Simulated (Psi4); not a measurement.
# MP2-F12/aug-cc-pVDZ (density fitting, density fitting for correlation) run of Si2H6 (Si(SiH3)H3), part 2 of 2

Psi4 1.11.

## (3) The distorted shape at the same level

File h6si2.json:

```json
{
  "schema_name": "qcschema_input",
  "schema_version": 1,
  "molecule": {
    "schema_name": "qcschema_molecule",
    "schema_version": 2,
    "symbols": ["Si", "Si", "H", "H", "H", "H", "H", "H"],
    "geometry": [-1.04510358, -1.4388696, -2.93260928, -1.03164873, -1.46859499, 1.42419209, 1.48893411, 2.0658297, 3.2512549, 0.03999605, -3.80200991, 2.46586583, -3.57573032, -1.24076961, 2.49615814, 1.51177145, -1.47392402, -3.99678965, -2.29173701, 0.80149521, -3.97621053, -2.36165688, -3.63061175, -3.99811246],
    "molecular_charge": 0,
    "molecular_multiplicity": 1
  },
  "driver": "energy",
  "model": {
    "method": "mp2-f12",
    "basis": "aug-cc-pVDZ"
  },
  "keywords": {
    "scf_type": "df",
    "freeze_core": true
  }
}
```

Run with:

```console
psi4 --qcschema h6si2.json -n 1 --memory 1600MB
```

stdout:

```text
Psi4 1.11 release

   => Loading Basis Set <=

    Name: AUG-CC-PVDZ
    Role: ORBITAL
    Keyword: BASIS

         ---------------------------------------------------------
                                   SCF
                              RHF Reference
                        1 Threads,   1525 MiB Core
         ---------------------------------------------------------

  ==> Geometry <==

    Molecular point group: c1
    Full point group: C1

    Geometry (in Bohr), charge = 0, multiplicity = 1:

       Center              X                  Y                   Z               Mass
    ------------   -----------------  -----------------  -----------------  -----------------
         SI          -0.023662475224    -0.008583618056    -2.190875085787    27.976926534650
         SI          -0.010207625224    -0.038309008056     2.165926284213    27.976926534650
         H            2.510375214776     3.496115681944     3.992989094213     1.007825032230
         H            1.061437154776    -2.371723928056     3.207600024213     1.007825032230
         H           -2.554289215224     0.189516371944     3.237892334213     1.007825032230
         H            2.533212554776    -0.043638038056    -3.255055455787     1.007825032230
         H           -1.270295905224     2.231781191944    -3.234476335787     1.007825032230
         H           -1.340215775224    -2.200325768056    -3.256378265787     1.007825032230

  Running in c1 symmetry.

  Rotational constants: A =      1.16372  B =      0.16983  C =      0.16421 [cm^-1]
  Rotational constants: A =  34887.52889  B =   5091.49499  C =   4922.83128 [MHz]
  Nuclear repulsion =   89.164384112694151

  Charge       = 0
  Multiplicity = 1
  Electrons    = 34
  Nalpha       = 17
  Nbeta        = 17

  ==> Algorithm <==

  SCF Algorithm Type is DF.
  DIIS enabled.
  MOM disabled.
  Fractional occupation disabled.
  Guess Type is SAD.
  Energy threshold   = 1.00e-08
  Density threshold  = 1.00e-08
  Integral threshold = 1.00e-12

  ==> Primary Basis <==

  Basis Set: AUG-CC-PVDZ
    Blend: AUG-CC-PVDZ
    Number of shells: 52
    Number of basis functions: 108
    Number of Cartesian functions: 112
    Spherical Harmonics?: true
    Max angular momentum: 2

   => Loading Basis Set <=

    Name: (AUG-CC-PVDZ AUX)
    Role: RIFIT
    Keyword: DF_BASIS_F12

  ==> Integral Setup <==

  DFHelper Memory: AOs need 0.031 GiB; user supplied 1.118 GiB.
  SCF_SUBTYPE=INCORE selected. In-core MEM_DF algorithm will be used.
  Using in-core AOs.

  ==> MemDFJK: Density-Fitted J/K Matrices <==

    J tasked:                   Yes
    K tasked:                   Yes
    wK tasked:                   No
    Memory [MiB]:              1144
    Algorithm:                 Core
    Schwarz Cutoff:           1E-12
    Mask sparsity (%):       0.1543
    Fitting Condition:        1E-10

   => Auxiliary Basis Set <=

  Basis Set: (AUG-CC-PVDZ AUX)
    Blend: AUG-CC-PVDZ-RI
    Number of shells: 110
    Number of basis functions: 322
    Number of Cartesian functions: 370
    Spherical Harmonics?: true
    Max angular momentum: 3

  Minimum eigenvalue in the overlap matrix is 2.7668885251E-04.
  Reciprocal condition number of the overlap matrix is 3.0279249954E-05.
    Using symmetric orthogonalization.

  ==> Pre-Iterations <==

  SCF Guess: Superposition of Atomic Densities via on-the-fly atomic UHF (no occupation information).

   -------------------------
    Irrep   Nso     Nmo
   -------------------------
     A        108     108
   -------------------------
    Total     108     108
   -------------------------

  ==> Iterations <==

                           Total Energy        Delta E     RMS |[F,P]|

   @DF-RHF iter SAD:  -580.52803396389675   -5.80528e+02   0.00000e+00
   @DF-RHF iter   1:  -581.16394815510284   -6.35914e-01   1.68085e-03 DIIS/ADIIS
   @DF-RHF iter   2:  -581.21827139554364   -5.43232e-02   6.62312e-04 DIIS/ADIIS
   @DF-RHF iter   3:  -581.22511457539031   -6.84318e-03   2.12192e-04 DIIS/ADIIS
   @DF-RHF iter   4:  -581.22630413563991   -1.18956e-03   2.77726e-05 DIIS
   @DF-RHF iter   5:  -581.22632344112424   -1.93055e-05   6.63352e-06 DIIS
   @DF-RHF iter   6:  -581.22632453393828   -1.09281e-06   1.63202e-06 DIIS
   @DF-RHF iter   7:  -581.22632461301805   -7.90798e-08   4.19472e-07 DIIS
   @DF-RHF iter   8:  -581.22632461893988   -5.92183e-09   1.04528e-07 DIIS
   @DF-RHF iter   9:  -581.22632461932392   -3.84034e-10   1.97340e-08 DIIS
   @DF-RHF iter  10:  -581.22632461933767   -1.37561e-11   5.08276e-09 DIIS
  Energy and wave function converged.

  ==> Post-Iterations <==

    Orbital Energies [Eh]
    ---------------------

    Doubly Occupied:

       1A    -68.844944     2A    -68.800018     3A     -6.182219
       4A     -6.145380     5A     -4.285440     6A     -4.285344
       7A     -4.285241     8A     -4.248960     9A     -4.248859
      10A     -4.248834    11A     -0.774755    12A     -0.686975
      13A     -0.518499    14A     -0.500852    15A     -0.487471
      16A     -0.445541    17A     -0.348964

    Virtual:

      18A      0.014165    19A      0.037005    20A      0.050026
      21A      0.059905    22A      0.068139    23A      0.071426
      24A      0.072926    25A      0.075172    26A      0.086167
      27A      0.093685    28A      0.095720    29A      0.101873
      30A      0.119263    31A      0.140728    32A      0.145727
      33A      0.165601    34A      0.181647    35A      0.191367
      36A      0.205897    37A      0.220090    38A      0.236929
      39A      0.237806    40A      0.257473    41A      0.311020
      42A      0.315481    43A      0.322395    44A      0.353000
      45A      0.358374    46A      0.360472    47A      0.379978
      48A      0.382657    49A      0.390071    50A      0.399453
      51A      0.405414    52A      0.434542    53A      0.443276
      54A      0.445008    55A      0.471464    56A      0.500715
      57A      0.502002    58A      0.521385    59A      0.543271
      60A      0.551665    61A      0.564801    62A      0.570341
      63A      0.589463    64A      0.591793    65A      0.599576
      66A      0.625017    67A      0.670373    68A      0.674028
      69A      0.679592    70A      0.733245    71A      0.742026
      72A      0.747420    73A      0.753502    74A      0.775388
      75A      0.796486    76A      0.812692    77A      0.843103
      78A      0.888195    79A      0.934449    80A      0.972152
      81A      0.989753    82A      0.997712    83A      0.999150
      84A      1.124571    85A      1.204701    86A      1.266757
      87A      1.342426    88A      1.392111    89A      1.426228
      90A      1.447618    91A      1.769305    92A      1.824367
      93A      1.869149    94A      1.880437    95A      1.903158
      96A      1.912940    97A      1.938991    98A      1.992452
      99A      1.998658   100A      2.035271   101A      2.094717
     102A      2.120204   103A      2.127245   104A      2.207991
     105A      2.244034   106A      2.275343   107A      2.342406
     108A      2.378802

    Final Occupation by Irrep:
              A
    DOCC [    17 ]
    NA   [    17 ]
    NB   [    17 ]

  @DF-RHF Final Energy:  -581.22632461933767

   => Energetics <=

    Nuclear Repulsion Energy =             89.1643841126941510
    One-Electron Energy =                -982.1048284194671396
    Two-Electron Energy =                 311.7141196874353568
    Total Energy =                       -581.2263246193376744

Computation Completed

Properties will be evaluated at   0.000000,   0.000000,   0.000000 [a0]

Properties computed using the SCF density matrix

 Multipole Moments:

 ------------------------------------------------------------------------------------
     Multipole            Electronic (a.u.)      Nuclear  (a.u.)        Total (a.u.)
 ------------------------------------------------------------------------------------

 L = 1.  Multiply by 2.5417464519 to convert [e a0] to [Debye]
 Dipole X            :         -0.9378470            0.4660426           -0.4718044
 Dipole Y            :         -1.3051831            0.6452287           -0.6599544
 Dipole Z            :         -0.7994803            0.3432882           -0.4561922
 Magnitude           :                                                    0.9307258

 ------------------------------------------------------------------------------------

	total time  =          2 seconds =       0.03 minutes

  //>>>>>>>>>>>>>>>>>>>>>>>>>>>>>>>>>>>//
  //               DFMP2               //
  //<<<<<<<<<<<<<<<<<<<<<<<<<<<<<<<<<<<//

   => Loading Basis Set <=

    Name: (AUG-CC-PVDZ AUX)
    Role: RIFIT
    Keyword: DF_BASIS_F12

	 --------------------------------------------------------
	                          DF-MP2
	      2nd-Order Density-Fitted Moller-Plesset Theory
	              RMP2 Wavefunction,   1 Threads

	 --------------------------------------------------------

   => Auxiliary Basis Set <=

  Basis Set: (AUG-CC-PVDZ AUX)
    Blend: AUG-CC-PVDZ-RI
    Number of shells: 110
    Number of basis functions: 322
    Number of Cartesian functions: 370
    Spherical Harmonics?: true
    Max angular momentum: 3

	 --------------------------------------------------------
	                 NBF =   108, NAUX =   322
	 --------------------------------------------------------
	   CLASS    FOCC     OCC    AOCC    AVIR     VIR    FVIR
	   PAIRS      10      17       7      91      91       0
	 --------------------------------------------------------

	-----------------------------------------------------------
	 ==================> DF-MP2 Energies <====================
	-----------------------------------------------------------
	 Reference Energy          =    -581.2263246193376744 [Eh]
	 Singles Energy            =      -0.0000000000000000 [Eh]
	 Same-Spin Energy          =      -0.0302405332081940 [Eh]
	 Opposite-Spin Energy      =      -0.2011204607705658 [Eh]
	 Correlation Energy        =      -0.2313609939787598 [Eh]
	 Total Energy              =    -581.4576856133164711 [Eh]
	-----------------------------------------------------------
	 ================> DF-SCS-MP2 Energies <==================
	-----------------------------------------------------------
	 SCS Same-Spin Scale       =       0.3333333333333333 [-]
	 SCS Opposite-Spin Scale   =       1.2000000000000000 [-]
	 SCS Same-Spin Energy      =      -0.0100801777360647 [Eh]
	 SCS Opposite-Spin Energy  =      -0.2413445529246789 [Eh]
	 SCS Correlation Energy    =      -0.2514247306607436 [Eh]
	 SCS Total Energy          =    -581.4777493499983620 [Eh]
	-----------------------------------------------------------

	total time  =          0 seconds =       0.00 minutes

  //>>>>>>>>>>>>>>>>>>>>>>>>>>>>>>>>>>>//
  //              MP2-F12              //
  //<<<<<<<<<<<<<<<<<<<<<<<<<<<<<<<<<<<//

 -----------------------------------------------------------
                      DF-MP2-F12/3C(FIX)
             Density-Fitted Explicitly Correlated
               2nd Order Moeller-Plesset Theory
                RMP2 Wavefunction,  1 Threads

 -----------------------------------------------------------

 Using DF INCORE algorithm

 ===> Forming the OBS and CABS <===

  Orbital Basis Set (OBS)
  Basis Set: AUG-CC-PVDZ
    Blend: AUG-CC-PVDZ
    Number of shells: 52
    Number of basis functions: 108
    Number of Cartesian functions: 112
    Spherical Harmonics?: true
    Max angular momentum: 2

  Complementary Auxiliary Basis Set (CABS)
    Orthogonalizing basis for space RIBS.
    0 linear dependencies will be 'removed'.
    Projecting out 'ALL' from 'RIBS' to obtain space 'CABS'
    0 linear dependencies will be 'removed'.
        Orbital space before projecting out:    (n = 1): 380
        Orbital space after projecting out:     (n = 1): 272

  Basis Set: CABS
    Blend: AUG-CC-PVDZ + AUG-CC-PVDZ-OPTRI
    Number of shells: 136
    Number of basis functions: 380
    Number of Cartesian functions: 434
    Spherical Harmonics?: true
    Max angular momentum: 4

  Auxiliary Basis Set
  Basis Set: (AUG-CC-PVDZ AUX)
    Blend: AUG-CC-PVDZ-RI
    Number of shells: 110
    Number of basis functions: 322
    Number of Cartesian functions: 370
    Spherical Harmonics?: true
    Max angular momentum: 3

  Frozen Core Orbitals:  10

  ----------------------------------------
      NOCC   NOBS   NCABS    NRI   NAUX
  ----------------------------------------
        17    108     272    380    322
  ----------------------------------------

 ===> Forming the Integrals <===
 No screening will be used to compute integrals
   Fock Matrix
   One-Electron Integrals
     Forming J
     Forming K

 ===> Forming the F12 Intermediate Tensors <===
   [J_AB]^(-1)
   V Intermediate
   X Intermediate
   C Intermediate
   B Intermediate

 ===> Computing F12/3C(FIX) Energy Correction <===

  i   j  |     E_F12(Singlet)     E_F12(Triplet)            E_F12
 ----------------------------------------------------------------------
 11  11  |    -0.001615283033     0.000000000000      -0.001615283033
 11  12  |    -0.002225849548    -0.000123467116      -0.002349316664
 11  13  |    -0.002238893162    -0.000302620247      -0.002541513409
 11  14  |    -0.002680062291    -0.000371223864      -0.003051286155
 11  15  |    -0.002343901047    -0.000351767997      -0.002695669045
 11  16  |    -0.004768848395    -0.000493276237      -0.005262124631
 11  17  |    -0.000959814627    -0.000224893606      -0.001184708233
 12  12  |    -0.001753069216     0.000000000000      -0.001753069216
 12  13  |    -0.003389101423    -0.000315433923      -0.003704535347
 12  14  |    -0.002086149363    -0.000241598848      -0.002327748211
 12  15  |    -0.002803005016    -0.000270077411      -0.003073082427
 12  16  |    -0.002123355101    -0.000506522398      -0.002629877500
 12  17  |    -0.000888068347    -0.000268916475      -0.001156984821
 13  13  |    -0.002164972880     0.000000000000      -0.002164972880
 13  14  |    -0.000773860229    -0.000222765311      -0.000996625540
 13  15  |    -0.003226020841    -0.000031951746      -0.003257972586
 13  16  |    -0.001916365903    -0.000680665851      -0.002597031754
 13  17  |    -0.000520155412    -0.000299814996      -0.000819970408
 14  14  |    -0.003738647767     0.000000000000      -0.003738647767
 14  15  |    -0.001745858031    -0.000465607719      -0.002211465750
 14  16  |    -0.001202936324    -0.000540858123      -0.001743794447
 14  17  |    -0.000338987654    -0.000098817063      -0.000437804716
 15  15  |    -0.002288784043     0.000000000000      -0.002288784043
 15  16  |    -0.001561013806    -0.000559489905      -0.002120503711
 15  17  |    -0.000245133741    -0.000172002734      -0.000417136476
 16  16  |    -0.004431024088     0.000000000000      -0.004431024088
 16  17  |    -0.001281602489    -0.000388209497      -0.001669811986
 17  17  |    -0.004332073831     0.000000000000      -0.004332073831

 ===> DF-MP2-F12/3C(FIX) Energies <===

     RHF Reference Energy:              -581.226324619338
     CABS Singles Correction:            -0.022071544872
     CABS-corrected Reference Energy:   -581.248396164210
     MP2 Correlation Energy:             -0.231360993979
     F12/3C(FIX) Correction Energy:      -0.066572818674
     MP2-F12/3C(FIX) Correlation Energy: -0.297933812652
  Total DF-MP2-F12/3C(FIX) Energy:      -581.546329976862

	total time  =         21 seconds =       0.35 minutes

    Psi4 run time: 0:00:22.73
```

The result, in JSON:

```text
{
 "driver": "energy",
 "model": {
  "method": "mp2-f12",
  "basis": "aug-cc-pVDZ"
 },
 "success": true,
 "return_result": -581.5463299768624,
 "properties": {
  "calcinfo_nbasis": 108,
  "calcinfo_nmo": 108,
  "calcinfo_nalpha": 17,
  "calcinfo_nbeta": 17,
  "calcinfo_natom": 8,
  "nuclear_repulsion_energy": 89.16438411269415,
  "return_energy": -581.5463299768624,
  "scf_one_electron_energy": -982.1048284194671,
  "scf_two_electron_energy": 311.71411968743536,
  "scf_dipole_moment": [-0.47180437559833965, -0.659954366236954, -0.4561921652258105],
  "scf_total_energy": -581.2263246193377,
  "scf_iterations": 10,
  "mp2_same_spin_correlation_energy": -0.03024053320819405,
  "mp2_opposite_spin_correlation_energy": -0.20112046077056578,
  "mp2_singles_energy": -1.0196376441741139e-25,
  "mp2_doubles_energy": -0.23136099397875984,
  "mp2_correlation_energy": -0.23136099397875984,
  "mp2_total_energy": -581.4576856133165
 }
}
```

Wall time 24 s (1 thread of Intel Xeon at 2.80GHz (Skylake/Cascade Lake), shared host); peak memory 1.8 GiB.

## (4) Outcome

This closing draws on all 2 parts.

At MP2-F12/aug-cc-pVDZ (density fitting, density fitting for correlation), 10 core orbitals frozen:

| quantity | value |
| --- | --- |
| first shape: total energy | -581.65326 Eh |
| first shape: HOMO energy (Hartree–Fock orbitals) | -11.38 eV |
| first shape: LUMO energy (Hartree–Fock orbitals) | 1.07 eV |
| first shape: HOMO–LUMO gap (Hartree–Fock orbitals) | 12.45 eV |
| first shape: correlation energy (10 core orbitals frozen) | -292.7 mEh |
| distorted shape: total energy | -581.54633 Eh |
| distorted shape: HOMO energy (Hartree–Fock orbitals) | -9.50 eV |
| distorted shape: LUMO energy (Hartree–Fock orbitals) | 0.39 eV |
| distorted shape: HOMO–LUMO gap (Hartree–Fock orbitals) | 9.88 eV |
| distorted shape: correlation energy (10 core orbitals frozen) | -297.9 mEh |
| energy change with the Si2–H3 bond stretched from 1.466 to 2.492 Å | 2.910 eV |

In words: One bond (distorted shape) is far stretched, which a spin-restricted single reference describes badly; perturbation theory on it can break down and give far too much correlation. With the Si2–H3 bond stretched from 1.466 to 2.492 Å the energy rises by 2.91 eV (67 kcal/mol). The first shape isn't relaxed at this level, so the change isn't measured from a minimum. A restricted reference can't describe the breaking bond well at this length.
